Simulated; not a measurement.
in.yaml

```yaml
crystal:
  periodic: [false, false, false]
  atoms:
    - {symbol: B, position_ang: [0.000000, 0.000000, 0.000000]}
    - {symbol: F, position_ang: [0.000000, 0.000000, 4.182000]}
basis:
  gaussian: {orbitals: 6-31G}
total_charge: 1
magnetization: {spin_polarized: false, initial_magnetization: 9}
correlation: {method: mp2, electrons: valence}
accuracy: high
scf: {lower_state_search: full}
output: {forces: true}
```

```sh
$ dft run in.yaml --threads 1 --pin off --events-out ev --progress --plain --max-ram 2393MiB
```

(1) How does this run end?

Results:

(1) Converged. The settings were drawn as a stress test.
```
313 factors; integrals over basis functions are off by at most 3.8e-9 eV
mean field evaluation 1: about -3237.1170 eV, gradient 6.1e1 eV
mean field evaluation 2: about -3237.3305 eV, gradient 6.1e1 eV
mean field evaluation 4: about -3229.9645 eV, gradient 6.2e1 eV
mean field evaluation 8: about -3267.6255 eV, gradient 1.4e0 eV
mean field evaluation 16: about -3267.7623 eV, gradient 1.2e-6 eV
mean field evaluation 32: about -3267.8153 eV, gradient 3.8e-3 eV
mean field evaluation 64: about -3267.8151 eV, gradient 1.5e-1 eV
mean field evaluation 96: about -3267.8052 eV, gradient 5.7e-2 eV
mean field evaluation 128: about -3255.8542 eV, gradient 1.0e1 eV
mean field evaluation 160: about -3267.7623 eV, gradient 6.1e-5 eV
mean field evaluation 192: about -3267.7623 eV, gradient 8.3e-4 eV
mean field evaluation 224: about -3250.4202 eV, gradient 3.0e1 eV
mean field evaluation 256: about -3267.7623 eV, gradient 9.9e-7 eV
mean field -3267.81526691 eV, -120.0899960543 hartree, gradient 1.1e-8 eV, S^2 24.750000; 14 other end points of the search recorded, 0 dependent functions left out
mean field evaluation 288: about -3267.5897 eV, gradient 2.5e0 eV
mean field evaluation 320: about -3267.8172 eV, gradient 1.7e-2 eV
mean field evaluation 352: about -3256.6273 eV, gradient 5.8e0 eV
2 core orbitals not correlated: weight in the atoms' cores, before any rotation towards them, 1.000 or more for the frozen orbitals, at most 0.000 for the correlated occupied ones
reference -3267.81526691 eV, -120.0899960543 hartree; 9, 0 occupied and 7, 16 virtual orbitals, 313 factors
second order -0.28439806 eV of doubles, -0.00000047 eV of singles
the calculation of the forces begins
Total energy: -3268.09966544 eV, -120.1004475075 hartree
Atom 0 at     0.000000     0.000000     0.000000 Å, force     0.000000     0.000000     1.816633 eV/Å
Atom 1 at     0.000000     0.000000     4.182000 Å, force    -0.000000     0.000000    -1.816633 eV/Å
Dipole moment:     0.000000    -0.000000     5.614094 e Å
```

Cost: a run of the MP2/6-31G calculation behind this (2 atoms in its input) took 0.36 s of wall time on one thread of Intel Xeon 6975P-C. The host was shared, so the time is rough. The program was a development build.
